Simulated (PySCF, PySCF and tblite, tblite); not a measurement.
# C₄H₉N: a path driven as pyramidal inversion, and NMR exchange, part 2 of 2

PySCF and tblite. Atoms count from 0. The steps go on from the part before.

## Step 8: Shieldings, saddle of leg 1: PBE0/pcSseg-1

Job settings and geometry (Å):

```
{"job": {"kind": "nmr", "xc": "PBE0", "basis": "pcSseg-1", "pop": false}, "charge": 0, "multiplicity": 1}
C      1.646715    -0.442403     0.637762
C      0.581657    -0.490013    -0.431349
C      0.134242     0.775949    -1.148487
N     -0.662624     0.103323    -0.226116
C     -1.886917     0.093684     0.477319
H      2.649820    -0.597644     0.210113
H      1.481846    -1.231412     1.389280
H      1.632038     0.527512     1.157930
H      0.617295    -1.407545    -1.051209
H      0.622163     1.724995    -0.860778
H     -0.107906     0.717741    -2.225158
H     -2.043143     1.003231     1.091787
H     -2.769646    -0.011442    -0.186148
H     -1.895539    -0.765978     1.165053
```

Standard output:

```text
coarse grid: 10992 points
cycle   1  E = -212.1822427919  dE =  6.099e-01  |g| = 3.185e-01  |ddm| = 3.152e+00
cycle   2  E = -212.1752506056  dE =  6.992e-03  |g| = 3.790e-01  |ddm| = 7.123e-01
cycle   3  E = -212.2101741860  dE = -3.492e-02  |g| = 4.814e-02  |ddm| = 4.091e-01
cycle   4  E = -212.2105135808  dE = -3.394e-04  |g| = 2.489e-02  |ddm| = 5.132e-02
cycle   5  E = -212.2106420781  dE = -1.285e-04  |g| = 2.827e-03  |ddm| = 2.060e-02
cycle   6  E = -212.2106435328  dE = -1.455e-06  |g| = 1.143e-03  |ddm| = 3.548e-03
final grid: 104176 points
cycle   7  E = -212.2391421855  dE = -2.447e-05  |g| = 7.473e-03  |ddm| = 2.091e-02
cycle   8  E = -212.2391366272  dE =  5.558e-06  |g| = 8.925e-03  |ddm| = 1.610e-02
cycle   9  E = -212.2391567412  dE = -2.011e-05  |g| = 8.683e-04  |ddm| = 8.993e-03
cycle  10  E = -212.2391568911  dE = -1.499e-07  |g| = 1.565e-04  |ddm| = 7.092e-04
cycle  11  E = -212.2391568952  dE = -4.097e-09  |g| = 5.580e-05  |ddm| = 1.484e-04
cycle  12  E = -212.2391568959  dE = -6.872e-10  |g| = 1.534e-05  |ddm| = 6.021e-05
converged SCF energy = -212.2391568959

GIAO shielding tensors (ppm)
atom      isotropic    diamagn.    paramagn.     s11        s22        s33       span
  0 C      164.389     247.003     -82.614    142.807    161.763    188.596     45.790
  1 C      155.589     248.935     -93.345    110.441    148.515    207.812     97.371
  2 C      155.762     251.668     -95.906    120.876    142.326    204.085     83.208
  3 N      241.613     331.190     -89.577    133.059    224.666    367.114    234.055
  4 C      153.080     242.972     -89.892    127.005    145.096    187.139     60.134
  5 H       29.996      28.494       1.502     25.985     27.229     36.773     10.788
  6 H       29.795      29.608       0.187     25.771     27.969     35.644      9.873
  7 H       31.022      30.239       0.783     26.834     29.097     37.134     10.300
  8 H       29.194      30.556      -1.362     21.769     27.434     38.377     16.608
  9 H       29.906      31.002      -1.097     23.871     28.071     37.775     13.905
 10 H       29.399      30.088      -0.689     23.478     26.398     38.322     14.844
 11 H       28.154      28.626      -0.472     22.799     26.027     35.636     12.837
 12 H       28.183      27.709       0.473     22.847     25.796     35.905     13.058
 13 H       28.109      29.356      -1.247     23.524     26.368     34.436     10.912
```

It took 20 s on 1 thread of Intel Xeon Platinum 8488C, shared host; peak memory 0.62 GiB.

Key values: HOMO -5.60 eV, LUMO 1.57 eV; dipole 0.38 D.

The fields below are evaluated on a grid from the run's orbitals.

Frontier orbitals at PBE0/pcSseg-1, with the share of their density that lies nearest to each atom:

| orbital | energy (eV) | lies on |
| --- | --- | --- |
| HOMO | -5.60 | N3 60 %; 4 H atoms about 6 % each |
| LUMO | 1.57 | H6, H11, H13 about 13 % each; 4 H atoms about 8 % each; H9, H10 about 7 % each |

ELF in a plane through or near 8 of the atoms.

Values, 10 rows by 14 columns:
```
0.00 0.00 0.00 0.00 0.00 0.00 0.00 0.00 0.00 0.00 0.00 0.00 0.00 0.00
0.00 0.00 0.00 0.00 0.00 0.00 0.00 0.00 0.00 0.00 0.00 0.00 0.00 0.00
0.00 0.00 0.00 0.01 0.62 0.71 0.06 0.00 0.07 0.46 0.06 0.00 0.00 0.00
0.00 0.00 0.01 0.10 0.99 1.00 0.47 0.00 0.81 1.00 0.80 0.02 0.00 0.00
0.00 0.00 0.67 0.94 0.63 0.54 0.44 0.35 0.33 0.37 0.64 0.60 0.02 0.00
0.00 0.00 0.85 0.99 0.64 0.78 0.14 0.62 0.39 0.50 0.98 0.99 0.16 0.00
0.00 0.00 0.00 0.03 0.02 0.46 0.88 0.32 0.48 0.04 0.07 0.23 0.00 0.00
0.00 0.00 0.00 0.00 0.00 0.07 0.61 1.00 0.92 0.02 0.00 0.00 0.00 0.00
0.00 0.00 0.00 0.00 0.00 0.00 0.24 0.93 0.64 0.00 0.00 0.00 0.00 0.00
0.00 0.00 0.00 0.00 0.00 0.00 0.00 0.00 0.00 0.00 0.00 0.00 0.00 0.00
```
The map spans 10.7 Å across and 9.8 Å up, centred on the molecule. Atoms in the plane (x, y in Å): C1 (-0.7, -0.2), N3 (0.7, -0.2), C4 (1.9, 0.5), H5 (-2.7, 0.2), H6 (-1.7, 1.7), H10 (0.2, -2.3), H12 (2.7, 0.1), H13 (1.7, 1.5).

On the surface of density 0.002 e/bohr³ the electrostatic potential runs from -0.63 V near N3 to 0.58 V near H13.

## Step 9: Shieldings, end: PBE0/pcSseg-1

Job settings and geometry (Å):

```
{"job": {"kind": "nmr", "xc": "PBE0", "basis": "pcSseg-1", "pop": false}, "charge": 0, "multiplicity": 1}
C      1.391141    -0.363121     0.745668
C      0.605052    -0.499124    -0.532169
C      0.013041     0.688967    -1.204015
N     -0.828761    -0.312079    -0.600472
C     -1.589367     0.027628     0.574042
H      2.463285    -0.254569     0.518820
H      1.276260    -1.258039     1.378897
H      1.089232     0.512781     1.336968
H      0.954452    -1.319251    -1.174468
H      0.126847     1.649149    -0.679378
H     -0.019353     0.772284    -2.296846
H     -1.116692     0.780937     1.236558
H     -2.566760     0.428520     0.263473
H     -1.777254    -0.879445     1.169707
```

Standard output:

```text
coarse grid: 10992 points
cycle   1  E = -212.2038722987  dE =  5.231e-01  |g| = 3.180e-01  |ddm| = 3.115e+00
cycle   2  E = -212.2052063708  dE = -1.334e-03  |g| = 3.247e-01  |ddm| = 6.575e-01
cycle   3  E = -212.2316067899  dE = -2.640e-02  |g| = 5.561e-02  |ddm| = 3.308e-01
cycle   4  E = -212.2320949287  dE = -4.881e-04  |g| = 2.365e-02  |ddm| = 4.872e-02
cycle   5  E = -212.2322055734  dE = -1.106e-04  |g| = 5.465e-03  |ddm| = 2.019e-02
cycle   6  E = -212.2322117497  dE = -6.176e-06  |g| = 1.068e-03  |ddm| = 5.945e-03
final grid: 104176 points
cycle   7  E = -212.2611443000  dE = -3.414e-05  |g| = 7.914e-03  |ddm| = 2.754e-02
cycle   8  E = -212.2611395096  dE =  4.790e-06  |g| = 9.093e-03  |ddm| = 1.499e-02
cycle   9  E = -212.2611605901  dE = -2.108e-05  |g| = 6.869e-04  |ddm| = 8.209e-03
cycle  10  E = -212.2611606799  dE = -8.984e-08  |g| = 2.216e-04  |ddm| = 6.143e-04
cycle  11  E = -212.2611606893  dE = -9.393e-09  |g| = 5.445e-05  |ddm| = 1.976e-04
cycle  12  E = -212.2611606899  dE = -5.577e-10  |g| = 2.010e-05  |ddm| = 6.006e-05
converged SCF energy = -212.2611606899

GIAO shielding tensors (ppm)
atom      isotropic    diamagn.    paramagn.     s11        s22        s33       span
  0 C      172.553     247.596     -75.042    161.213    169.102    187.344     26.130
  1 C      153.471     250.937     -97.466    110.033    154.458    195.921     85.888
  2 C      149.697     253.451    -103.754    106.808    150.389    191.894     85.086
  3 N      236.028     321.476     -85.449    146.287    275.316    286.480    140.193
  4 C      145.462     245.976    -100.514    115.739    135.971    184.675     68.936
  5 H       30.021      28.508       1.513     25.710     27.493     36.860     11.150
  6 H       29.960      29.583       0.377     25.554     27.526     36.801     11.247
  7 H       30.560      30.648      -0.088     25.120     30.020     36.539     11.418
  8 H       29.572      30.859      -1.287     21.846     27.505     39.366     17.520
  9 H       30.852      31.725      -0.873     25.749     29.911     36.896     11.146
 10 H       29.561      30.230      -0.669     23.701     26.107     38.874     15.173
 11 H       29.878      30.660      -0.782     24.923     28.532     36.178     11.256
 12 H       28.513      28.558      -0.045     24.285     25.808     35.448     11.163
 13 H       28.684      29.631      -0.947     24.493     25.852     35.708     11.216
```

It took 14 s on 1 thread of Intel Xeon Platinum 8488C, shared host; peak memory 0.63 GiB.

In short: HOMO -6.38 eV, LUMO 1.56 eV; dipole 1.38 D.

## Step 10: Kinetics and line shapes

Job settings and geometry (Å):

```
{"job": {"smiles": "CC1CN1C", "charge": 0, "mult": 1, "motion": "inversion", "what": "nitrogen in a small ring", "atoms": [3], "drives": [{"terms": [["t", [1, 2, 4, 3], 0.3333333333333333], ["t", [2, 4, 1, 3], 0.3333333333333333], ["t", [4, 1, 2, 3], 0.3333333333333333]], "neg": true, "n": 8}], "study": "path", "level": {"kind": "nmr", "xc": "PBE0", "basis": "pcSseg-1"}, "fields": [100, 360, 600], "first": 5, "seed": 640, "refine": {"xc": "PBE0", "basis": "def2-SVP"}, "kind": "path"}, "charge": 0, "multiplicity": 1}
C      1.784597    -0.525742     0.600454
C      0.482382    -0.395861    -0.145478
C      0.117757     0.858324    -0.843997
N     -0.507093     0.495589     0.404513
C     -1.887840     0.089835     0.381913
H      2.584432    -0.808022    -0.081817
H      1.702739    -1.286048     1.374451
H      2.033592     0.421695     1.069637
H      0.125465    -1.321985    -0.597530
H      0.784081     1.708350    -0.795218
H     -0.463296     0.790632    -1.758937
H     -2.514797     0.980548     0.429753
H     -2.158079    -0.484142    -0.517217
H     -2.084617    -0.523645     1.261308
```

Standard output:

```text
stationary points (kcal/mol above the start)
  n  kind          group   xTB      DFT    lowest mode
  0  minimum      C1       0.00     0.00     154.6
  1  saddle       C1      15.80    17.00    -362.8
  2  minimum      C1       1.46     2.85     137.2

GFN2-xTB energies: T/K, barrier G, reaction G (kcal/mol), k forward, k back (1/s)
 150.00    14.45     1.52   2.75e-09   4.55e-07
 200.00    14.43     1.52   0.000713     0.0328
 250.00    14.43     1.52       1.28       27.5
 298.15    14.44     1.53        162   2.14e+03
 350.00    14.47     1.54   6.71e+03   6.11e+04
 400.00    14.52     1.54   9.73e+04   6.79e+05
 500.00    14.66     1.56   4.08e+06   1.97e+07

PBE0-D3(BJ)/def2-SVP energies: T/K, barrier G, reaction G (kcal/mol), k forward, k back (1/s)
 150.00    13.61     2.67   4.64e-08   0.000362
 200.00    13.59     2.67    0.00593       4.91
 250.00    13.58     2.67       6.96   1.51e+03
 298.15    13.60     2.68        671   6.16e+04
 350.00    13.63     2.69   2.25e+04   1.07e+06
 400.00    13.68     2.69    2.8e+05   8.31e+06
 500.00    13.82     2.71   9.52e+06   1.46e+08

PBE0/pcSseg-1 + D3(BJ) energies: T/K, barrier G, reaction G (kcal/mol), k forward, k back (1/s)
 150.00    15.65     2.91   4.91e-11   8.59e-07
 200.00    15.63     2.91   3.48e-05     0.0528
 250.00    15.63     2.91      0.114       40.2
 298.15    15.64     2.92       21.4   2.95e+03
 350.00    15.67     2.93   1.19e+03   8.02e+04
 400.00    15.72     2.93   2.15e+04   8.62e+05
 500.00    15.86     2.95   1.22e+06   2.38e+07
```

Barriers by level (kcal/mol; entropies in cal/(mol K)). Zero-point and thermal terms come from xTB in every row. ΔG‡ leaves symmetry out; the rate counts one path; effective ΔG‡, where given, is the barrier that would give that rate by Eyring's equation alone:

| level | ΔE‡ | with zero-point | ΔH‡ | ΔS‡ | ΔG‡ (298 K) | ΔE of reaction | k at 298 K (1/s) | effective ΔG‡ |
| --- | --- | --- | --- | --- | --- | --- | --- | --- |
| GFN2-xTB | 15.80 | 14.58 | 14.53 | 0.3 | 14.44 | 1.46 | 1.6e+02 | 14.44 |
| PBE0-D3(BJ)/def2-SVP | 14.95 | 13.74 | 13.68 | 0.3 | 13.60 | 2.61 | 6.7e+02 | 13.60 |
| PBE0/pcSseg-1 + D3(BJ) | 17.00 | 15.78 | 15.73 | 0.3 | 15.64 | 2.85 | 21 | 15.64 |


| nucleus | sites: shielding (ppm) | proton frequency (MHz) | spread (Hz) | coalescence (K) | lines at 298 K |
| --- | --- | --- | --- | --- | --- |
| ¹³C | C4: 136.8; C4 (end): 145.5 | 600 | 1311 | not given | – |
| ¹³C | C0: 164.4; C0 (end): 172.6 | 600 | 1236 | not given | – |
| ¹H | H8: 30.65; H8 (end): 29.57 | 600 | 645 | not given | – |
| ¹H | H10: 30.60; H10 (end): 29.56 | 600 | 624 | not given | – |
| ¹³C | C1: 149.5; C1 (end): 153.5 | 600 | 592 | not given | – |
| ¹H | H9: 30.04; H9 (end): 30.85 | 600 | 485 | not given | – |
| ¹⁵N | N3: 230.9; N3 (end): 236.0 | 600 | 313 | not given | – |
| ¹H | H11, H12, H13: 29.13; H11, H12, H13 (end): 29.02 | 600 | 64 | not given | – |

A dash: the driver gave no coalescence for this row (it judged the minor form too scarce).

Rows that set an atom against itself at the end compare its shielding in the two forms.

## Step 11: Summary of results

The summary covers parts 1 to 2.

```
                        quantity                               value
barrier (PBE0/pcSseg-1 + D3(BJ))  ΔE‡ 17.0, ΔG‡(298 K) 15.6 kcal/mol
              barrier (GFN2-xTB)                   ΔE‡ 15.8 kcal/mol
                   rate at 298 K                              21 s⁻¹
                 end of the path         2.9 kcal/mol from the start
```

In words: DFT puts the top 17.0 kcal/mol above the start (xTB: 15.8); the rate from the DFT barrier is 21 s⁻¹ at 298 K. An error of 1.4 kcal/mol changes that rate tenfold.
